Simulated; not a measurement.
Ideal-gas functions of C2HF3, SMILES `FC=C(F)F` at 500 K and 1 bar, from a frequency run at PBE0-D4/def2-TZVP.

Molar mass 82.02 g/mol, point group Cs (symmetry number 1), electronic degeneracy 1, moments of inertia 47.049, 130.1, 177.15 u Å². Harmonic wavenumbers (cm⁻¹, unscaled): 234, 315, 493, 597, 635, 790, 960, 1202, 1295, 1391, 1858, 3264.

Use S(trans) = R[1.5 ln M + 2.5 ln T − 1.1517]; rotational temperatures θ = 24.2544 K / I; S(rot) = R[ln(√π/σ · √(T³/θAθBθC)) + 1.5]; for each mode x = 1.438777 ν̃/T, S = R[x/(eˣ − 1) − ln(1 − e⁻ˣ)] and H = RT x/(eˣ − 1); 1 cm⁻¹ = 0.0119627 kJ/mol; R = 8.31446 J/(mol·K).

Task: By hand: the entropy, in J/(mol·K).

Result: Translation 174.6. Rotation: θ = 0.5155, 0.1864, 0.1369 K, giving 112.7. Vibration, mode by mode: 11.76, 9.41, 6.07, 4.77, 4.37, 3.07, 2.09, 1.20, 0.97, 0.77, 0.25, 0.01, in all 44.7. Electronic 0.0. Sum 332.0 J/(mol·K).

Task: By hand: H − E and G − E in kJ/mol, counted from the electronic energy.

Result: Zero-point energy ½ × 13034 × 0.0119627 = 78.0; thermal vibration 13.5; translation, rotation and pV give 4 RT = 16.6. H − E = 108.1 kJ/mol, and G − E = 108.1 − 500 × 332.0/1000 = -57.9 kJ/mol.

Vibration gives 13 % of the entropy.

Wall times of runs on this molecule (6 atoms): PBE0-D4/def2-TZVP relaxation, 12 s; PBE0-D4/def2-TZVP vibrational analysis, 42 s. They ran on 2 threads (processor not recorded). The program was a development build.
